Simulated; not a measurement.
The same path of C5H9Cl (15 atoms, charge 0, multiplicity 1) was run twice with different band settings. The coordinate that changes most is the dihedral C3–C5–C6–H15.

These are results of RKS B3LYP/STO-3G, not measurements.

Relaxed end points:

```xyz
15
Properties=species:S:1:pos:R:3
C -1.919 0.317 1.313
C -1.364 0.265 0.096
C -0.370 -0.816 -0.332
Cl -1.200 -1.915 -1.609
C 0.948 -0.247 -0.955
C 1.773 0.558 0.093
H -2.625 1.109 1.591
H -1.691 -0.427 2.087
H -1.607 1.016 -0.670
H -0.141 -1.489 0.518
H 0.689 0.399 -1.811
H 1.548 -1.091 -1.337
H 2.058 -0.084 0.940
H 2.690 0.947 -0.373
H 1.189 1.407 0.479
```

```xyz
15
Properties=species:S:1:pos:R:3
C -1.949 0.432 1.238
C -1.356 0.314 0.044
C -0.386 -0.816 -0.307
Cl -1.214 -1.943 -1.561
C 0.968 -0.318 -0.914
C 1.789 0.504 0.123
H -2.637 1.257 1.460
H -1.774 -0.289 2.047
H -1.547 1.041 -0.759
H -0.204 -1.458 0.577
H 0.755 0.300 -1.804
H 1.549 -1.196 -1.243
H 2.733 0.842 -0.331
H 1.225 1.389 0.455
H 2.027 -0.110 1.005
```

Common settings: movable images 7; climbing image yes; spring 5.0 eV/Å²; optimiser quadratic models (default); start path through a guess of the saddle point; force threshold 0.03 eV/Å; end points relaxed.

| run | iteration limit |
| --- | --- |
| 1 | 60 |
| 2 | 10 |

Task: What does each run give, and how far can it be trusted?

Result: Run 1: converged after 8 iterations, highest image 0.114 eV above the first end. A vibrational analysis at the climbing image gives one clearly imaginary mode, 220i cm⁻¹: a first-order saddle point.
Run 2: converged after 8 iterations, highest image 0.114 eV above the first end. Another band between the same ends (7 images) ends at a top of the same energy, where a vibrational analysis finds 1 clearly imaginary mode.
Limits of this set-up: minimal basis.

Wall time of the runs: B3LYP/STO-3G relaxation (2 runs, 15 atoms), 28 to 42 s each; B3LYP/STO-3G path search (2 runs, 15 atoms), 2 to 2.1 min each; B3LYP/STO-3G vibrational analysis, 2.2 min. They ran on one thread of Intel Xeon 6975P-C (Granite Rapids). Launch command: `dft run input.yaml --threads 1 --pin off --max-ram 2048MiB --backend cpu --events-out ev --progress --plain --runs-dir out`. This isn't a like-for-like benchmark. The hosts were shared, so the times are rough. The program was a development build.
